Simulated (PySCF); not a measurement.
Gas-phase reaction: 2 (CH3)3SiF + SiF4 → 3 (CH3)2SiF2

Computed with PySCF and rigid-rotor harmonic-oscillator thermochemistry at 1 bar. † marks an energy on the PBE0/def2-TZVP geometry and frequencies. All species are closed-shell singlets. B3LYP is the form with VWN-RPA correlation. The harmonic model lacks anharmonicity and excited electronic states, which grow with temperature; levels with a mode under 35 cm⁻¹ are left out. Internal rotation in (CH3)3SiF, (CH3)2SiF2 is treated as a harmonic vibration of one conformer, which makes the entropy rough.

ΔH° and ΔS° at 298 K: B3LYP/def2-TZVP† -43 kJ, 25 J/K; BLYP/def2-TZVP† -46 kJ, 25 J/K; HF/def2-TZVP† -36 kJ, 25 J/K.

With the heat capacities included, give log10 K (1 bar) at 600, 1200, 1400, 1800, 2500 K from B3LYP/def2-TZVP†, BLYP/def2-TZVP†, HF/def2-TZVP†.


```
T (K)  B3LYP/def2-TZVP†  BLYP/def2-TZVP†  HF/def2-TZVP†
-----  ----------------  ---------------  -------------
600                 5.1              5.3            4.4
1200                3.2              3.3            2.9
1400                2.9              3.0            2.7
1800                2.6              2.7            2.4
2500                2.2              2.3            2.1
```
